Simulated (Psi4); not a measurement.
# P2H4: MP2/cc-pVTZ (density fitting with cc-pvtz-jkfit, density fitting for correlation, sweep point 4)

What is the vertical electron affinity of P2H4 at MP2/cc-pVTZ (density fitting with cc-pvtz-jkfit, density fitting for correlation, sweep point 4)? 

Program for the calculation: Psi4 1.11.

2 further runs of the same task are left out: 2 set aside as unsound or not needed.

## Step 1: The structure to begin with

P2H4: 6 atoms, total charge 0, spin state singlet. The shape is that of a GFN2-xTB optimisation.

Bond lengths: P1–P2 2.153 Å, P1–H3 1.396 Å, P1–H4 1.395 Å, P2–H5 1.396 Å, P2–H6 1.397 Å. Angles: P1–P2–H5 94.0°, P1–P2–H6 93.9°, P2–P1–H3 93.7°, P2–P1–H4 93.8°, H5–P2–H6 92.1°, H3–P1–H4 92.1°.

## Step 2: The energy at MP2/cc-pVTZ (density fitting with cc-pvtz-jkfit, density fitting for correlation, sweep point 4)

File h4p2.dat:

```
memory 1.6 GB

molecule geom {
  P     -0.283120    -0.174900    -1.025310
  P      0.283570     0.173040     1.022920
  H     -1.638040     0.064280    -0.786220
  H     -0.441740    -1.549570    -0.845880
  H      1.639250    -0.062150     0.789640
  H      0.440080     1.549300     0.844850
  symmetry c1
}

set basis cc-pVTZ
set puream true
set scf_type df
set num_frozen_docc 10
set df_basis_scf cc-pvtz-jkfit

energy('mp2')
print_variables()
```

On the command line:

```
$ psi4 -n 1 h4p2.dat h4p2.out
```

h4p2.out:

```text
[...]
  Running in c1 symmetry.
[...]
  Nuclear repulsion =   91.209731348264143
[...]
  Multiplicity = 1
[...]
  Nalpha       = 17
  Nbeta        = 17
[...]
    Number of basis functions: 124
[...]
   @DF-RHF iter   1:  -683.77549778313369   -2.60966e-01   1.82677e-03 ADIIS/DIIS
[...]
   @DF-RHF iter  10:  -683.82214364320077   -1.39835e-11   3.70377e-09 DIIS
[...]
    Orbital Energies [Eh]
    ---------------------
    Doubly Occupied:
       1A    -79.943861     2A    -79.943794     3A     -7.488755
       4A     -7.488549     5A     -5.382060     6A     -5.381947
       7A     -5.381859     8A     -5.381653     9A     -5.380923
      10A     -5.380738    11A     -0.920682    12A     -0.781020
      13A     -0.561674    14A     -0.500508    15A     -0.465883
      16A     -0.452627    17A     -0.338044
[...]
  @DF-RHF Final Energy:  -683.82214364320077
   => Energetics <=
    Nuclear Repulsion Energy =             91.2097313482641425
    One-Electron Energy =               -1127.7145967506135094
    Two-Electron Energy =                 352.6827217591486487
    Total Energy =                       -683.8221436432007749
[...]
 Multipole Moments:
 ------------------------------------------------------------------------------------
     Multipole            Electronic (a.u.)      Nuclear  (a.u.)        Total (a.u.)
 ------------------------------------------------------------------------------------
 L = 1.  Multiply by 2.5417464519 to convert [e a0] to [Debye]
 Dipole X            :          0.0016963           -0.0012262            0.0004701
 Dipole Y            :         -0.0058557            0.0050683           -0.0007874
 Dipole Z            :         -0.0073412            0.0065125           -0.0008287
 Magnitude           :                                                    0.0012360
[...]
```

It took 3.6 s on 1 thread of AMD EPYC 7R43 (Zen 3), shared host; peak memory 0.31 GiB.

## Step 3: The doublet anion

File h4p2.inp:

```
memory 1600 mb

molecule mol {
  -1 2
  P     -0.283120    -0.174900    -1.025310
  P      0.283570     0.173040     1.022920
  H     -1.638040     0.064280    -0.786220
  H     -0.441740    -1.549570    -0.845880
  H      1.639250    -0.062150     0.789640
  H      0.440080     1.549300     0.844850
  symmetry c1
}

set {
  basis cc-pVTZ
  reference uhf
  puream true
  scf_type df
  num_frozen_docc 10
  df_basis_scf cc-pvtz-jkfit
  maxiter 150
}

e, wfn = energy("mp2", return_wfn=True)
```

On the command line:

```
$ psi4 -n 1 h4p2.inp h4p2.out
```

h4p2.out:

```text
[...]
  Running in c1 symmetry.
[...]
  Nuclear repulsion =   91.209731348264143
[...]
  Multiplicity = 2
[...]
  Nalpha       = 18
  Nbeta        = 17
[...]
    Number of basis functions: 124
[...]
   @DF-UHF iter   1:  -683.61757534585627   -1.03044e-01   2.72445e-03 DIIS/ADIIS
[...]
   @DF-UHF iter  21:  -683.71534404664555   -1.37220e-10   7.24354e-09 DIIS
[...]
   @S^2 Observed:                7.820499997E-01
[...]
    Orbital Energies [Eh]
    ---------------------
    Alpha Occupied:
       1A    -79.710940     2A    -79.710823     3A     -7.257948
       4A     -7.257781     5A     -5.153832     6A     -5.153318
       7A     -5.149900     8A     -5.149887     9A     -5.148502
      10A     -5.148442    11A     -0.709053    12A     -0.576626
      13A     -0.353858    14A     -0.293348    15A     -0.265411
      16A     -0.246481    17A     -0.138700    18A      0.084289
    Alpha Virtual:
      19A      0.289245    20A      0.322705    21A      0.352137
      22A      0.352370    23A      0.451508    24A      0.457510
      25A      0.493850    26A      0.535448    27A      0.563247
[...]
  @DF-UHF Final Energy:  -683.71534404664555
   => Energetics <=
    Nuclear Repulsion Energy =             91.2097313482641425
    One-Electron Energy =               -1135.2508193023986678
    Two-Electron Energy =                 360.3257439074890272
    Total Energy =                       -683.7153440466455550
  UHF NO Occupations:
  HONO-2 :   16  A 1.9986675
  HONO-1 :   17  A 1.9861668
[...]
 Multipole Moments:
 ------------------------------------------------------------------------------------
     Multipole            Electronic (a.u.)      Nuclear  (a.u.)        Total (a.u.)
 ------------------------------------------------------------------------------------
 L = 1.  Multiply by 2.5417464519 to convert [e a0] to [Debye]
 Dipole X            :          0.0014668           -0.0012262            0.0002406
 Dipole Y            :         -0.0073722            0.0050683           -0.0023039
 Dipole Z            :         -0.0012664            0.0065125            0.0052461
 Magnitude           :                                                    0.0057348
[...]
```

Wall time 5.1 s (1 thread of AMD EPYC 7R43 (Zen 3), shared host); peak memory 0.31 GiB.

## Step 4: Summary of results

At MP2/cc-pVTZ (density fitting with cc-pvtz-jkfit, density fitting for correlation, sweep point 4), 10 core orbitals frozen:

| quantity | value |
| --- | --- |
| singlet P2H4: total energy | -684.14186 Eh |
| singlet P2H4: HOMO energy (Hartree–Fock orbitals) | -9.20 eV |
| singlet P2H4: LUMO energy (Hartree–Fock orbitals) | 3.23 eV |
| singlet P2H4: HOMO–LUMO gap (Hartree–Fock orbitals) | 12.43 eV |
| singlet P2H4: correlation energy (10 core orbitals frozen) | -319.7 mEh |
| doublet anion: total energy | -684.05846 Eh |
| doublet anion: HOMO energy (Hartree–Fock orbitals) (highest over α and β) | 2.29 eV |
| doublet anion: LUMO energy (Hartree–Fock orbitals) (lowest over α and β) | 7.87 eV |
| doublet anion: correlation energy (10 core orbitals frozen) | -343.1 mEh |
| doublet anion: ⟨S²⟩ of the reference determinant | 0.782 |
| vertical electron affinity (to the doublet anion) | -2.269 eV |

The anion lies 2.27 eV (219 kJ/mol) above the neutral: the electron isn't bound at this level, and such a value depends on the basis. Without diffuse functions anions come out too high. The HOMO (doublet anion) lies at positive energy, 2.29 eV: the electron is unbound at this level or held by a compact basis; values depend on the basis.
